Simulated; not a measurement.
Born–Oppenheimer molecular dynamics of C$_{2}$H$_{7}$Al (10 atoms, charge 0, multiplicity 1). It starts at the highest image of a converged band. Of that band: Neighbouring images differ by up to 2.4 eV, so the band resolves the path poorly. A vibrational analysis at the climbing image gives one clearly imaginary mode, 1294i cm⁻¹: a first-order saddle point.

Computed with an electronic-structure code, RKS PBE0-D4/def2-SVP.

```
ensemble                      : NVE (velocity Verlet)
time step                     : 0.5 fs
steps asked                   : 200
starting velocities drawn for : 100 K
seed                          : 10810
```

First frame:

```xyz
10
Properties=species:S:1:pos:R:3
Al -0.353 -0.261 0.939
H 1.059 -0.101 1.645
C 1.671 0.193 0.086
H 1.770 -0.647 -0.626
H 1.468 1.136 -0.452
H 2.616 0.297 0.639
C -1.255 -0.174 -0.805
H -2.331 -0.394 -0.753
H -1.125 0.836 -1.230
H -0.783 -0.885 -1.503
```

(1) How far do the bonds stretch over the last three quarters of this one trajectory? (Pairs bonded in most of those frames.)

Answers

(1) 
```tsv
bond	mean (Å)	spread (Å)	shortest	longest
Al1–H2	1.752	0.194	1.41	2.08
Al1–C3	1.960	0.073	1.85	2.08
Al1–C7	1.989	0.053	1.85	2.10
C3–H4	1.110	0.009	1.09	1.13
C3–H5	1.111	0.011	1.08	1.13
C3–H6	1.115	0.026	1.07	1.17
C7–H8	1.112	0.022	1.07	1.15
C7–H9	1.113	0.010	1.09	1.14
C7–H10	1.115	0.020	1.08	1.16
```

Pairs bonded in part of these frames only: Al1–H2 74 %.

Mean temperature of the second half: 1530 K. The conserved energy stayed within 0.24 meV per atom of its start (net change -0.15 meV per atom), so the integration is sound. The kinetic energy rose, since the run started high on the potential surface and went downhill. A run of 0.1 ps of so small a system gives no equilibrium averages. The orbitals stay closed-shell, which can raise the energy where a bond breaks towards radicals; this wasn't checked here.

The run took 8.3 min on 1 thread of Arm Neoverse V1, with other jobs on the host, peak memory 0.14 GiB.
